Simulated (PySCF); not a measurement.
# triplet Si2H6O: levels of theory compared

Wanted: a comparison of 6 runs (UHF/STO-3G, UHF/3-21G, UB3LYP/6-31G*, U-wB97M-V/cc-pVDZ, UCAM-B3LYP/cc-pVDZ, UM06-2X/cc-pVDZ) of triplet Si2H6O. 

The calculation is run with PySCF 2.14.0.

1 further run of the same task is left out (set aside as unsound or not needed).

### Step 1. Starting point

Si2H6O: 9 atoms, total charge 0, spin state triplet. SMILES of the parent species: `[SiH3]O[SiH3]`. Geometry: relaxed at PBE0-D4/def2-TZVP. That shape belongs to the parent species and isn't relaxed for this state.

Bond lengths: Si1–O2 1.634 Å, O2–Si3 1.634 Å, Si1–H4 1.487 Å, Si1–H5 1.483 Å, Si1–H6 1.487 Å, Si3–H7 1.483 Å, Si3–H8 1.486 Å, Si3–H9 1.487 Å. Some angles: Si1–O2–Si3 147.2°, O2–Si1–H4 110.2°, O2–Si1–H5 108.3°, O2–Si1–H6 110.2°, O2–Si3–H7 108.3°, O2–Si3–H8 110.2°, O2–Si3–H9 110.2°, H4–Si1–H5 109.6°, H4–Si1–H6 109.0°, H5–Si1–H6 109.6°.

### Step 2. The energy at UHF/STO-3G (run 1)

File input.py:

```python
from pyscf import gto, scf

mol = gto.Mole()
mol.atom = '''
Si    -0.710290     1.052660    -0.919520
O      0.425550     0.090990    -0.245380
Si     0.775570    -1.038810     0.881750
H     -1.787270     0.226580    -1.525660
H     -0.060640     1.872420    -1.970220
H     -1.306170     1.942760     0.111330
H      2.224270    -1.343130     0.800010
H     -0.009310    -2.275600     0.628780
H      0.448290    -0.527870     2.238910
'''
mol.spin = 2
mol.basis = 'sto-3g'
mol.charge = 0
mol.max_memory = 1860
mol.verbose = 3
mol.build()

myscf = scf.UHF(mol)
myscf.conv_tol = 1e-10
myscf.kernel()
if not myscf.converged:
    myscf = myscf.newton().run(myscf.mo_coeff, myscf.mo_occ)

e_final = myscf.e_tot
print('E(%s) = %.9f' % ('HF', e_final))
```

The run is started by

```bash
OMP_NUM_THREADS=1 python input.py
```

The program printed:

```text
WARN: HOMO 0.19609664474096 >= LUMO -0.358992635479272

WARN: HOMO 0.200398575129525 >= LUMO 0.114707698614719

WARN: HOMO 0.0896323227133909 >= LUMO 0.061656839791731

converged SCF energy = -648.271104733814  <S^2> = 2.0026859  2S+1 = 3.00179
E(HF) = -648.271104734
```

Wall time 0.7 s (1 thread of Arm Neoverse V1, shared host); peak memory 0.1 GiB.

### Step 3. A single-point energy at UHF/3-21G (run 2)

File job.py:

```python
from pyscf import gto, scf

mol = gto.M(
    atom=[
    ('Si', (-0.710290, 1.052660, -0.919520)),
    ('O', (0.425550, 0.090990, -0.245380)),
    ('Si', (0.775570, -1.038810, 0.881750)),
    ('H', (-1.787270, 0.226580, -1.525660)),
    ('H', (-0.060640, 1.872420, -1.970220)),
    ('H', (-1.306170, 1.942760, 0.111330)),
    ('H', (2.224270, -1.343130, 0.800010)),
    ('H', (-0.009310, -2.275600, 0.628780)),
    ('H', (0.448290, -0.527870, 2.238910)),
],
    basis='3-21g',
    spin=2,
    verbose=3,
    max_memory=1860,
)

mf = scf.UHF(mol)
mf.conv_tol = 1e-10
mf.kernel()
if not mf.converged:
    mf = mf.newton().run(mf.mo_coeff, mf.mo_occ)

energy = mf.e_tot
print('Final energy', energy)
```

The run is started by

```bash
OMP_NUM_THREADS=1 python job.py
```

The program printed:

```text
WARN: HOMO 0.0486442302618784 >= LUMO -0.356322231156215

WARN: HOMO -0.0681141698961998 >= LUMO -0.16064034854732

WARN: HOMO -0.0947199254390716 >= LUMO -0.181176738520445

WARN: HOMO -0.0956970529663446 >= LUMO -0.11791190485422

converged SCF energy = -652.511194601226  <S^2> = 2.007372  2S+1 = 3.0049106
Final energy -652.5111946012261
```

It took 0.84 s on 1 thread of Arm Neoverse V1, shared host; peak memory 0.1 GiB.

### Step 4. A single-point energy at UB3LYP/6-31G(d) (spherical functions) (run 3)

File run.py:

```python
from pyscf import gto, dft

mol = gto.M(
    atom='''
Si    -1.342254     1.989239    -1.737641
O      0.804173     0.171946    -0.463701
Si     1.465615    -1.963066     1.666266
H     -3.377451     0.428174    -2.883080
H     -0.114593     3.538361    -3.723176
H     -2.468304     3.671284     0.210383
H      4.203261    -2.538148     1.511800
H     -0.017593    -4.300261     1.188222
H      0.847145    -0.997530     4.230927
''',
    basis='6-31g*',
    max_memory=1860,
    charge=0,
    unit='bohr',
    spin=2,
    verbose=3,
)

ks = dft.UKS(mol)
ks.xc = 'b3lyp'
ks.conv_tol = 1e-10
ks.grids.level = 5
ks.kernel()
if not ks.converged:
    ks = ks.newton().run(ks.mo_coeff, ks.mo_occ)

e_tot = ks.e_tot
print(f'total energy: {e_tot:.8f} hartree')
```

The run is started by

```bash
OMP_NUM_THREADS=1 python run.py
```

The program printed:

```text
WARN: HOMO -0.051699284204989 >= LUMO -0.350765567337589

WARN: HOMO -0.0303925270829617 >= LUMO -0.14055038599917

WARN: HOMO -0.0690969028643931 >= LUMO -0.28716099513004

WARN: HOMO -0.060107146677395 >= LUMO -0.264516044907322

WARN: HOMO -0.0650144464365647 >= LUMO -0.268667223939278

WARN: HOMO -0.0658707708288624 >= LUMO -0.268316022217948

WARN: HOMO -0.0664255589884069 >= LUMO -0.268579810263346

WARN: HOMO -0.0664712095959112 >= LUMO -0.268614761221628

WARN: HOMO -0.0664680327354632 >= LUMO -0.26862171215157

WARN: HOMO -0.0664757478396445 >= LUMO -0.268630612638323

WARN: HOMO -0.0664812218408097 >= LUMO -0.268632064908013

WARN: HOMO -0.0664822830642748 >= LUMO -0.268632515421422

WARN: HOMO -0.0664817578701684 >= LUMO -0.26863306133603

WARN: HOMO -0.0664808906294545 >= LUMO -0.2686310672099

WARN: HOMO -0.0664821519547485 >= LUMO -0.268632868825245

WARN: HOMO -0.0664812469943801 >= LUMO -0.268631846326802

WARN: HOMO -0.0664814588904763 >= LUMO -0.268632285629614

converged SCF energy = -657.621310909304  <S^2> = 2.0058729  2S+1 = 3.0039127
total energy: -657.62131091 hartree
```

Wall time 32 s (1 thread of Arm Neoverse V1, shared host); peak memory 0.36 GiB.

Runs 4 to 5 aren't shown in full; the table further down has their settings and results.

### Step 5. A single-point energy at UM06-2X/cc-pVDZ (run 6)

File calc.py:

```python
from pyscf import gto, dft

mol = gto.M(
    atom=[
    ('Si', (-0.710290, 1.052660, -0.919520)),
    ('O', (0.425550, 0.090990, -0.245380)),
    ('Si', (0.775570, -1.038810, 0.881750)),
    ('H', (-1.787270, 0.226580, -1.525660)),
    ('H', (-0.060640, 1.872420, -1.970220)),
    ('H', (-1.306170, 1.942760, 0.111330)),
    ('H', (2.224270, -1.343130, 0.800010)),
    ('H', (-0.009310, -2.275600, 0.628780)),
    ('H', (0.448290, -0.527870, 2.238910)),
],
    basis='cc-pvdz',
    max_memory=1860,
    spin=2,
    verbose=3,
)

mf = dft.UKS(mol, xc='m06-2x')
mf.conv_tol = 1e-10
mf.grids.level = 5
mf.kernel()
if not mf.converged:
    mf = mf.newton().run(mf.mo_coeff, mf.mo_occ)

etot = mf.e_tot
print(f'total energy: {etot:.8f} hartree')
```

The run is started by

```bash
OMP_NUM_THREADS=1 python calc.py
```

The program printed:

```text
WARN: HOMO -0.0311549814396468 >= LUMO -0.357257276824592

WARN: HOMO -0.0732606703920515 >= LUMO -0.199156325712894

WARN: HOMO -0.0970156216056894 >= LUMO -0.265214857663134

WARN: HOMO -0.0881672615283806 >= LUMO -0.238178417682714

WARN: HOMO -0.0920892945114553 >= LUMO -0.239047184249621

WARN: HOMO -0.0934863430421018 >= LUMO -0.237674110598088

WARN: HOMO -0.0941865205046919 >= LUMO -0.236829270446875

WARN: HOMO -0.0945357892083907 >= LUMO -0.236753028521835

WARN: HOMO -0.0945991777368147 >= LUMO -0.23675735456969

WARN: HOMO -0.0946132601248677 >= LUMO -0.236742328311312

WARN: HOMO -0.0946256213563363 >= LUMO -0.236738599158329

WARN: HOMO -0.0946350962436346 >= LUMO -0.23672887122718

WARN: HOMO -0.0946364813029135 >= LUMO -0.236722142338845

WARN: HOMO -0.0946421609102668 >= LUMO -0.236723882912282

WARN: HOMO -0.0946359709080418 >= LUMO -0.236723257281175

WARN: HOMO -0.0946315945910685 >= LUMO -0.236739828734543

WARN: HOMO -0.0946322521025738 >= LUMO -0.236730890679712

WARN: HOMO -0.0946317660446656 >= LUMO -0.236733405010338

WARN: HOMO -0.0946315829257576 >= LUMO -0.236731978844543

WARN: HOMO -0.0946320569166903 >= LUMO -0.236732679822316

converged SCF energy = -657.502423858795  <S^2> = 2.0088422  2S+1 = 3.005889
total energy: -657.50242386 hartree
```

Run time: 1.8 min. Hardware: 1 thread of Arm Neoverse V1, shared host; peak memory 0.48 GiB.

### Step 6. The series

```tsv
run	level	integration grid	nlc grid	energy (Eh)	dipole moment (D)	⟨S²⟩	wall time
1	UHF/STO-3G	–	–	-648.271105	0.02	2.003	0.7 s
2	UHF/3-21G	–	–	-652.511195	0.05	2.007	0.84 s
3	UB3LYP/6-31G* (spherical functions)	5	–	-657.621311	0.89	2.006	32 s
4	U-wB97M-V/cc-pVDZ	5	1	-657.500187	0.63	2.008	3.2 min
5	UCAM-B3LYP/cc-pVDZ	5	–	-657.570990	0.74	2.009	67 s
6	UM06-2X/cc-pVDZ	5	–	-657.502424	0.74	2.009	1.8 min
```

### Step 7. What came out

| quantity | value |
| --- | --- |
| run 6: total energy | -657.50242 Eh |
| run 6: dipole moment | 0.74 D |
| run 6: HOMO energy (highest over α and β) | -2.58 eV |
| run 6: ⟨S²⟩ | 2.009 |

What this shows: The dipole moment (its size) runs from 0.02 D (UHF/STO-3G) to 0.89 D (UB3LYP/6-31G*). The two ends differ in method and basis. Totals of different functionals can't be ranked against each other. In run 1 the basis is minimal, so the values are rough. All runs together took 6.7 min, the longest 3.2 min.
